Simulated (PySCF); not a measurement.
Can point charges reproduce the dipole moment of `CC(C)(C)N`?

Coordinates (GFN2-xTB, Å) and charges (e) from the PBE0/pcSseg-1 density (PySCF):

```tsv
atom	x	y	z	Mulliken	IAO	Hirshfeld	ESP-fitted
C1	-0.833	-1.097	-0.479	-0.1540	-0.4337	-0.1294	-0.6517
C2	0.003	0.044	0.124	-0.4151	+0.1610	+0.0677	+0.8205
C3	-0.348	1.363	-0.569	-0.1563	-0.4195	-0.1228	-0.5512
C4	1.494	-0.255	-0.053	-0.1571	-0.4195	-0.1227	-0.5820
N5	-0.243	0.219	1.552	-0.3778	-0.5788	-0.2340	-1.0310
H6	-1.896	-0.905	-0.339	+0.0976	+0.1311	+0.0339	+0.1378
H7	-0.640	-1.193	-1.544	+0.0993	+0.1345	+0.0375	+0.1586
H8	-0.589	-2.044	0.000	+0.0978	+0.1313	+0.0338	+0.1382
H9	-1.412	1.569	-0.477	+0.0987	+0.1308	+0.0366	+0.1355
H10	0.201	2.176	-0.104	+0.1172	+0.1467	+0.0386	+0.1446
H11	-0.093	1.319	-1.624	+0.1034	+0.1350	+0.0395	+0.1254
H12	1.750	-0.305	-1.107	+0.1036	+0.1354	+0.0396	+0.1332
H13	1.751	-1.203	0.414	+0.0989	+0.1307	+0.0367	+0.1439
H14	2.080	0.531	0.417	+0.1172	+0.1467	+0.0387	+0.1526
H15	-1.224	0.418	1.720	+0.1633	+0.2341	+0.1033	+0.3633
H16	-0.008	-0.628	2.058	+0.1634	+0.2342	+0.1032	+0.3623
```

Q: What dipole does each set of charges give (1 e·Å = 4.803 D), and what does the density give?

A: The full density gives (-0.70, -0.92, -0.32) D, 1.20 D in size; dipole vectors point from the negative to the positive end.

```tsv
scheme	μx	μy	μz	size (D)	share of the full size (%)	angle to the full dipole (°)
Mulliken	0.02	-0.42	-1.38	1.45	121	62
IAO	-0.36	-0.59	-0.52	0.87	73	22
Hirshfeld	-0.21	-0.24	0.03	0.33	27	21
ESP-fitted	-0.69	-0.91	-0.34	1.19	100	1
```

Q: Which set comes closest?

A: Length of the difference vector: ESP-fitted 0.02 D, IAO 0.51 D, Hirshfeld 0.90 D, Mulliken 1.38 D. Closest: ESP-fitted. ESP charges are fitted to the potential around the molecule, whose slowest-falling term is the dipole's. 

Q: What is left for the Hirshfeld atoms' own dipoles?

A: The shares of the density sum to the whole, so what Σ q r misses lies in dipoles about the nuclei. The atomic dipoles sum to (-0.70, -0.92, -0.32) − (-0.21, -0.24, 0.03) = (-0.49, -0.68, -0.35) D, 0.90 D in size.

Q: With the origin at the mean of the coordinates, (0.000, 0.001, -0.001) Å, which are the largest single terms, by size, of the IAO dipole along the direction of the full one?

A: C1 -3.03, C3 +1.39, C4 +1.33, H10 -1.24, N5 +1.23 D; all 16 atoms together +0.81 D. The single terms depend on the origin, their sum doesn't.

Q: Give the size of the full dipole in other units.

A: 1.20 D = 0.471 au = 0.249 e·Å = 3.99 × 10⁻³⁰ C·m.

Isolated species at its GFN2-xTB geometry, gas phase.

The values belong to the conformer `[CH3:1][C:2]([CH3:3])([CH3:4])[NH2:5]`: H–N5–C2–C1 -59°, H–N5–C2–C1 60°.

Cost: the PBE0/pcSseg-1 NMR shielding run behind this (16 atoms in its input) took 24 s (wall time) on one thread (processor not recorded).
